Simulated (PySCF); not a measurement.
PySCF job for benzene (C6H6), SMILES c1ccccc1, PBE/def2-TZVP. Geometry: r2SCAN-D4/def2-SVP.

```python
import numpy as np
from pyscf import gto, scf, dft, lo
from pyscf.data import radii
from pyscf.prop.polarizability import rks as pol

mol = gto.M(
    atom='''
    C    -1.39871567    0.00000000    0.00000000
    C    -0.69935783   -1.21132330    0.00000000
    C     0.69935783   -1.21132330    0.00000000
    C     1.39871567    0.00000000    0.00000000
    C     0.69935783    1.21132330    0.00000000
    C    -0.69935783    1.21132330    0.00000000
    H    -2.49290657   -0.00000000    0.00000000
    H    -1.24645329   -2.15892041    0.00000000
    H     1.24645328   -2.15892042    0.00000000
    H     2.49290657    0.00000000    0.00000000
    H     1.24645329    2.15892041    0.00000000
    H    -1.24645328    2.15892042    0.00000000
    ''',
    basis='def2-TZVP',
    charge=0,
    spin=0,
    symmetry=True,
    max_memory=1600,
    verbose=4,
)
mf = dft.RKS(mol, xc='pbe').density_fit(auxbasis='def2-universal-jkfit')
mf.grids.level = 3
mf.conv_tol = 1e-10
mf.max_cycle = 100
mf.kernel()
mf.analyze()

dm = mf.make_rdm1()
dma, dmb = (dm[0], dm[1]) if dm.ndim == 3 else (dm / 2, dm / 2)
S, Zs, sl = mol.intor('int1e_ovlp'), mol.atom_charges(), mol.aoslice_by_atom()[:, 2:]
def atom_sum(d, blocks=sl):
    return np.array([d[p0:p1].sum() for p0, p1 in blocks])
pop = {'Mulliken': (atom_sum(np.diag(dma @ S)), atom_sum(np.diag(dmb @ S)))}
for name, c in (('lowdin', lo.orth_ao(mol, 'lowdin', pre_orth_ao=None)), ('meta_lowdin', lo.orth_ao(mol, 'meta_lowdin'))):
    c = S @ c
    pop[name] = (atom_sum(np.diag(c.T @ dma @ c)), atom_sum(np.diag(c.T @ dmb @ c)))
orbo = mf.mo_coeff[:, mf.mo_occ > 0]
c = S @ lo.vec_lowdin(lo.iao.iao(mol, orbo), S)
ref = lo.iao.reference_mol(mol).aoslice_by_atom()[:, 2:]
pop['IAO'] = (atom_sum(np.diag(c.T @ dma @ c), ref), atom_sum(np.diag(c.T @ dmb @ c), ref))
for name, (a, b) in pop.items():
    print(name, 'charges', (Zs - a - b).round(4), 'spin', (a - b).round(4))
PS, RS = (dma + dmb) @ S, (dma - dmb) @ S
mayer = np.array([[(PS[a:b, c:d] * PS[c:d, a:b].T + RS[a:b, c:d] * RS[c:d, a:b].T).sum() for c, d in sl] for a, b in sl])
c = S @ lo.orth_ao(mol, 'lowdin', pre_orth_ao=None)
wa, wb = c.T @ dma @ c, c.T @ dmb @ c
wiberg = np.array([[2 * (wa[a:b, e:f]**2 + wb[a:b, e:f]**2).sum() for e, f in sl] for a, b in sl])
for i in range(mol.natm):
    for j in range(i):
        if max(mayer[i, j], wiberg[i, j]) > 0.1:
            print(f'bond order {mol.atom_symbol(j)}{j + 1}-{mol.atom_symbol(i)}{i + 1}: Mayer {mayer[i, j]:.3f}, Wiberg (Lowdin) {wiberg[i, j]:.3f}')
# multipoles about the centre of nuclear charge
Zn = np.array([gto.charge(mol.atom_pure_symbol(i)) for i in range(mol.natm)])
O = Zn @ mol.atom_coords() / Zn.sum()
R = mol.atom_coords() - O
with mol.with_common_orig(O):
    r, rr = mol.intor('int1e_r'), mol.intor('int1e_rr').reshape(3, 3, mol.nao, mol.nao)
dip = (Zs @ R - np.einsum('xij,ij->x', r, dma + dmb)) * 2.541746473
q2 = np.einsum('a,ax,ay->xy', Zs, R, R) - np.einsum('xyij,ij->xy', rr, dma + dmb)
quad = (1.5 * q2 - 0.5 * np.trace(q2) * np.eye(3)) * 1.3450342
print('dipole / D', dip.round(4), 'traceless quadrupole (Buckingham) / D A', quad.round(4))
# charges fitted to the electrostatic potential on shells of 1.4 to 2.0 van der Waals radii
rv = radii.VDW[Zn]
leb = dft.LebedevGrid.MakeAngularGrid(50)[:, :3]
pts = np.vstack([p for s in (1.4, 1.6, 1.8, 2.0) for i in range(mol.natm) for p in [mol.atom_coord(i) + s * rv[i] * leb]
                 for p in [p[(np.linalg.norm(p[:, None] - mol.atom_coords(), axis=2) >= s * rv - 1e-6).all(1)]]])
A = 1 / np.linalg.norm(pts[:, None] - mol.atom_coords(), axis=2)
V = A @ Zs - np.hstack([np.einsum('gij,ij->g', mol.intor('int1e_grids', grids=p), dma + dmb) for p in np.array_split(pts, 40)])
n = mol.natm
esp = np.linalg.solve(np.block([[A.T @ A, np.ones((n, 1))], [np.ones((1, n)), np.zeros((1, 1))]]), np.r_[A.T @ V, mol.charge])[:n]
print('ESP charges', esp.round(4))
p = pol.Polarizability(mf)
p.max_cycle_cphf = 60
try:
    alpha = p.polarizability()
except RuntimeError as err:
    print('polarisability failed:', err)
```

It prints:

```
[...]
MO #188 (B3u #36), energy= 3.89214810341198 occ= 0
MO #189 (B2u #30), energy= 3.89215114999476 occ= 0
MO #190 (B2g #17), energy= 3.95557896359028 occ= 0
MO #191 (Ag #38), energy= 3.96105748105461 occ= 0
MO #192 (B1g #28), energy= 3.9610633206956 occ= 0
MO #193 (B3u #37), energy= 4.0064909634883 occ= 0
MO #194 (B3g #14), energy= 4.09429731868207 occ= 0
MO #195 (B2g #18), energy= 4.09429762790412 occ= 0
MO #196 (Ag #39), energy= 4.09873911695237 occ= 0
MO #197 (Au #13), energy= 4.11714920858966 occ= 0
MO #198 (B1u #19), energy= 4.11715765709326 occ= 0
MO #199 (B1g #29), energy= 4.16760673747687 occ= 0
MO #200 (Ag #40), energy= 4.16761503018882 occ= 0
MO #201 (B3u #38), energy= 4.18412716085763 occ= 0
MO #202 (B2u #31), energy= 4.18413032829428 occ= 0
MO #203 (Au #14), energy= 4.51419607915055 occ= 0
MO #204 (B2g #19), energy= 4.54812580250034 occ= 0
MO #205 (B2u #32), energy= 4.54913681199941 occ= 0
MO #206 (B3u #39), energy= 4.54913961532576 occ= 0
MO #207 (Ag #41), energy= 4.70768625977246 occ= 0
MO #208 (B1g #30), energy= 4.7076898118965 occ= 0
MO #209 (B1g #31), energy= 4.78258027499789 occ= 0
MO #210 (Ag #42), energy= 4.78259560593875 occ= 0
MO #211 (B2u #33), energy= 5.06616930797614 occ= 0
MO #212 (B3u #40), energy= 5.06617112929149 occ= 0
MO #213 (B3u #41), energy= 5.16397402796219 occ= 0
MO #214 (B1g #32), energy= 5.18723496285481 occ= 0
MO #215 (B3u #42), energy= 5.29629815380941 occ= 0
MO #216 (B1g #33), energy= 5.51755539716207 occ= 0
MO #217 (Ag #43), energy= 21.6050538463128 occ= 0
MO #218 (B3u #43), energy= 22.2407592535389 occ= 0
MO #219 (B2u #34), energy= 22.2407599851268 occ= 0
MO #220 (B1g #34), energy= 22.3302206693909 occ= 0
MO #221 (Ag #44), energy= 22.3302213620747 occ= 0
MO #222 (B3u #44), energy= 22.7362275835428 occ= 0
 ** Mulliken pop on meta-lowdin orthogonal AOs  **
 ** Mulliken pop  **
pop of  0 C 1s            1.99985
pop of  0 C 2s            0.98456
pop of  0 C 3s            0.00369
pop of  0 C 4s            0.00035
pop of  0 C 5s            0.00006
pop of  0 C 2px           1.09039
pop of  0 C 2py           1.02454
pop of  0 C 2pz           0.99644
pop of  0 C 3px           0.00378
pop of  0 C 3py           0.00507
pop of  0 C 3pz           0.00180
pop of  0 C 4px           0.00068
pop of  0 C 4py           0.00074
pop of  0 C 4pz           0.00018
pop of  0 C 3dxy          0.00151
pop of  0 C 3dyz          0.00052
pop of  0 C 3dz^2         0.00195
pop of  0 C 3dxz          0.00037
pop of  0 C 3dx2-y2       0.00055
pop of  0 C 4dxy          0.00019
pop of  0 C 4dyz          0.00005
pop of  0 C 4dz^2         0.00008
pop of  0 C 4dxz          0.00009
pop of  0 C 4dx2-y2       0.00078
pop of  0 C 4f-3          0.00008
pop of  0 C 4f-2          0.00002
pop of  0 C 4f-1          0.00041
pop of  0 C 4f+0          0.00028
pop of  0 C 4f+1          0.00054
pop of  0 C 4f+2          0.00002
pop of  0 C 4f+3          0.00093
pop of  1 C 1s            1.99985
pop of  1 C 2s            0.98455
pop of  1 C 3s            0.00369
pop of  1 C 4s            0.00035
pop of  1 C 5s            0.00006
pop of  1 C 2px           1.04100
pop of  1 C 2py           1.07393
pop of  1 C 2pz           0.99644
pop of  1 C 3px           0.00475
pop of  1 C 3py           0.00410
pop of  1 C 3pz           0.00180
pop of  1 C 4px           0.00073
pop of  1 C 4py           0.00070
pop of  1 C 4pz           0.00018
pop of  1 C 3dxy          0.00079
pop of  1 C 3dyz          0.00041
pop of  1 C 3dz^2         0.00195
pop of  1 C 3dxz          0.00048
pop of  1 C 3dx2-y2       0.00127
pop of  1 C 4dxy          0.00063
pop of  1 C 4dyz          0.00008
pop of  1 C 4dz^2         0.00008
pop of  1 C 4dxz          0.00006
pop of  1 C 4dx2-y2       0.00034
pop of  1 C 4f-3          0.00008
pop of  1 C 4f-2          0.00002
pop of  1 C 4f-1          0.00051
pop of  1 C 4f+0          0.00028
pop of  1 C 4f+1          0.00044
pop of  1 C 4f+2          0.00002
pop of  1 C 4f+3          0.00093
pop of  2 C 1s            1.99985
pop of  2 C 2s            0.98455
pop of  2 C 3s            0.00369
pop of  2 C 4s            0.00035
pop of  2 C 5s            0.00006
pop of  2 C 2px           1.04100
pop of  2 C 2py           1.07393
pop of  2 C 2pz           0.99644
pop of  2 C 3px           0.00475
pop of  2 C 3py           0.00410
pop of  2 C 3pz           0.00180
pop of  2 C 4px           0.00073
pop of  2 C 4py           0.00070
pop of  2 C 4pz           0.00018
pop of  2 C 3dxy          0.00079
pop of  2 C 3dyz          0.00041
pop of  2 C 3dz^2         0.00195
pop of  2 C 3dxz          0.00048
pop of  2 C 3dx2-y2       0.00127
pop of  2 C 4dxy          0.00063
pop of  2 C 4dyz          0.00008
pop of  2 C 4dz^2         0.00008
pop of  2 C 4dxz          0.00006
pop of  2 C 4dx2-y2       0.00034
pop of  2 C 4f-3          0.00008
pop of  2 C 4f-2          0.00002
pop of  2 C 4f-1          0.00051
pop of  2 C 4f+0          0.00028
pop of  2 C 4f+1          0.00044
pop of  2 C 4f+2          0.00002
pop of  2 C 4f+3          0.00093
pop of  3 C 1s            1.99985
pop of  3 C 2s            0.98456
pop of  3 C 3s            0.00369
pop of  3 C 4s            0.00035
pop of  3 C 5s            0.00006
pop of  3 C 2px           1.09039
pop of  3 C 2py           1.02454
pop of  3 C 2pz           0.99644
pop of  3 C 3px           0.00378
pop of  3 C 3py           0.00507
pop of  3 C 3pz           0.00180
pop of  3 C 4px           0.00068
pop of  3 C 4py           0.00074
pop of  3 C 4pz           0.00018
pop of  3 C 3dxy          0.00151
pop of  3 C 3dyz          0.00052
pop of  3 C 3dz^2         0.00195
pop of  3 C 3dxz          0.00037
pop of  3 C 3dx2-y2       0.00055
pop of  3 C 4dxy          0.00019
pop of  3 C 4dyz          0.00005
pop of  3 C 4dz^2         0.00008
pop of  3 C 4dxz          0.00009
pop of  3 C 4dx2-y2       0.00078
pop of  3 C 4f-3          0.00008
pop of  3 C 4f-2          0.00002
pop of  3 C 4f-1          0.00041
pop of  3 C 4f+0          0.00028
pop of  3 C 4f+1          0.00054
pop of  3 C 4f+2          0.00002
pop of  3 C 4f+3          0.00093
pop of  4 C 1s            1.99985
pop of  4 C 2s            0.98455
pop of  4 C 3s            0.00369
pop of  4 C 4s            0.00035
pop of  4 C 5s            0.00006
pop of  4 C 2px           1.04100
pop of  4 C 2py           1.07393
pop of  4 C 2pz           0.99644
pop of  4 C 3px           0.00475
pop of  4 C 3py           0.00410
pop of  4 C 3pz           0.00180
pop of  4 C 4px           0.00073
pop of  4 C 4py           0.00070
pop of  4 C 4pz           0.00018
pop of  4 C 3dxy          0.00079
pop of  4 C 3dyz          0.00041
pop of  4 C 3dz^2         0.00195
pop of  4 C 3dxz          0.00048
pop of  4 C 3dx2-y2       0.00127
pop of  4 C 4dxy          0.00063
pop of  4 C 4dyz          0.00008
pop of  4 C 4dz^2         0.00008
pop of  4 C 4dxz          0.00006
pop of  4 C 4dx2-y2       0.00034
pop of  4 C 4f-3          0.00008
pop of  4 C 4f-2          0.00002
pop of  4 C 4f-1          0.00051
pop of  4 C 4f+0          0.00028
pop of  4 C 4f+1          0.00044
pop of  4 C 4f+2          0.00002
pop of  4 C 4f+3          0.00093
pop of  5 C 1s            1.99985
pop of  5 C 2s            0.98455
pop of  5 C 3s            0.00369
pop of  5 C 4s            0.00035
pop of  5 C 5s            0.00006
pop of  5 C 2px           1.04100
pop of  5 C 2py           1.07393
pop of  5 C 2pz           0.99644
pop of  5 C 3px           0.00475
pop of  5 C 3py           0.00410
pop of  5 C 3pz           0.00180
pop of  5 C 4px           0.00073
pop of  5 C 4py           0.00070
pop of  5 C 4pz           0.00018
pop of  5 C 3dxy          0.00079
pop of  5 C 3dyz          0.00041
pop of  5 C 3dz^2         0.00195
pop of  5 C 3dxz          0.00048
pop of  5 C 3dx2-y2       0.00127
pop of  5 C 4dxy          0.00063
pop of  5 C 4dyz          0.00008
pop of  5 C 4dz^2         0.00008
pop of  5 C 4dxz          0.00006
pop of  5 C 4dx2-y2       0.00034
pop of  5 C 4f-3          0.00008
pop of  5 C 4f-2          0.00002
pop of  5 C 4f-1          0.00051
pop of  5 C 4f+0          0.00028
pop of  5 C 4f+1          0.00044
pop of  5 C 4f+2          0.00002
pop of  5 C 4f+3          0.00093
pop of  6 H 1s            0.87117
pop of  6 H 2s            0.00471
pop of  6 H 3s            0.00263
pop of  6 H 2px           0.00066
pop of  6 H 2py           0.00007
pop of  6 H 2pz           0.00022
pop of  7 H 1s            0.87117
pop of  7 H 2s            0.00471
pop of  7 H 3s            0.00263
pop of  7 H 2px           0.00022
pop of  7 H 2py           0.00051
pop of  7 H 2pz           0.00022
pop of  8 H 1s            0.87117
pop of  8 H 2s            0.00471
pop of  8 H 3s            0.00263
pop of  8 H 2px           0.00022
pop of  8 H 2py           0.00051
pop of  8 H 2pz           0.00022
pop of  9 H 1s            0.87117
pop of  9 H 2s            0.00471
pop of  9 H 3s            0.00263
pop of  9 H 2px           0.00066
pop of  9 H 2py           0.00007
pop of  9 H 2pz           0.00022
pop of  10 H 1s           0.87117
pop of  10 H 2s           0.00471
pop of  10 H 3s           0.00263
pop of  10 H 2px          0.00022
pop of  10 H 2py          0.00051
pop of  10 H 2pz          0.00022
pop of  11 H 1s           0.87117
pop of  11 H 2s           0.00471
pop of  11 H 3s           0.00263
pop of  11 H 2px          0.00022
pop of  11 H 2py          0.00051
pop of  11 H 2pz          0.00022
 [note: PySCF takes these on meta-Lowdin orbitals]
 ** Mulliken atomic charges  **
charge of    0C =     -0.12054
charge of    1C =     -0.12053
charge of    2C =     -0.12053
charge of    3C =     -0.12054
charge of    4C =     -0.12053
charge of    5C =     -0.12053
charge of    6H =      0.12054
charge of    7H =      0.12053
charge of    8H =      0.12053
charge of    9H =      0.12054
charge of   10H =      0.12053
charge of   11H =      0.12053
Dipole moment(X, Y, Z, Debye): -0.00000,  0.00000,  0.00000
Mulliken charges [-0.1034 -0.1035 -0.1035 -0.1034 -0.1035 -0.1035  0.1035  0.1035  0.1035
  0.1035  0.1035  0.1035] spin [0. 0. 0. 0. 0. 0. 0. 0. 0. 0. 0. 0.]
lowdin charges [-0.1447 -0.1447 -0.1447 -0.1447 -0.1447 -0.1447  0.1447  0.1447  0.1447
  0.1447  0.1447  0.1447] spin [0. 0. 0. 0. 0. 0. 0. 0. 0. 0. 0. 0.]
meta_lowdin charges [-0.1205 -0.1205 -0.1205 -0.1205 -0.1205 -0.1205  0.1205  0.1205  0.1205
  0.1205  0.1205  0.1205] spin [0. 0. 0. 0. 0. 0. 0. 0. 0. 0. 0. 0.]
IAO charges [-0.1507 -0.1507 -0.1507 -0.1507 -0.1507 -0.1507  0.1507  0.1507  0.1507
  0.1507  0.1507  0.1507] spin [0. 0. 0. 0. 0. 0. 0. 0. 0. 0. 0. 0.]
bond order C1-C2: Mayer 1.420, Wiberg (Lowdin) 1.586
bond order C1-C3: Mayer 0.041, Wiberg (Lowdin) 0.242
bond order C2-C3: Mayer 1.420, Wiberg (Lowdin) 1.586
bond order C1-C4: Mayer 0.068, Wiberg (Lowdin) 0.115
bond order C2-C4: Mayer 0.041, Wiberg (Lowdin) 0.242
bond order C3-C4: Mayer 1.420, Wiberg (Lowdin) 1.586
bond order C1-C5: Mayer 0.041, Wiberg (Lowdin) 0.242
bond order C2-C5: Mayer 0.068, Wiberg (Lowdin) 0.115
bond order C3-C5: Mayer 0.041, Wiberg (Lowdin) 0.242
bond order C4-C5: Mayer 1.420, Wiberg (Lowdin) 1.586
bond order C1-C6: Mayer 1.420, Wiberg (Lowdin) 1.586
bond order C2-C6: Mayer 0.041, Wiberg (Lowdin) 0.242
bond order C3-C6: Mayer 0.068, Wiberg (Lowdin) 0.115
bond order C4-C6: Mayer 0.041, Wiberg (Lowdin) 0.242
bond order C5-C6: Mayer 1.420, Wiberg (Lowdin) 1.586
bond order C1-H7: Mayer 0.956, Wiberg (Lowdin) 0.828
bond order C2-H8: Mayer 0.956, Wiberg (Lowdin) 0.828
bond order C3-H9: Mayer 0.956, Wiberg (Lowdin) 0.828
bond order C4-H10: Mayer 0.956, Wiberg (Lowdin) 0.828
bond order C5-H11: Mayer 0.956, Wiberg (Lowdin) 0.828
bond order C6-H12: Mayer 0.956, Wiberg (Lowdin) 0.828
dipole / D [-0.  0.  0.] traceless quadrupole (Buckingham) / D A [[ 3.892  -0.      0.    ]
 [-0.      3.8923  0.    ]
 [ 0.      0.     -7.7843]]
ESP charges [-0.1082 -0.1404 -0.1404 -0.1082 -0.1404 -0.1404  0.1238  0.1326  0.1326
  0.1238  0.1326  0.1326]
Isotropic polarizability 66.573629968
Polarizability anisotropy 41.4911499668
```

The run converged. The six carbons are equivalent by symmetry, as are the six hydrogens: the spread in the ESP charges (C −0.108 and −0.140, H 0.124 and 0.133) is an artefact of the coarse fitting grid, whose 50-point Lebedev shells lack the ring's sixfold symmetry.
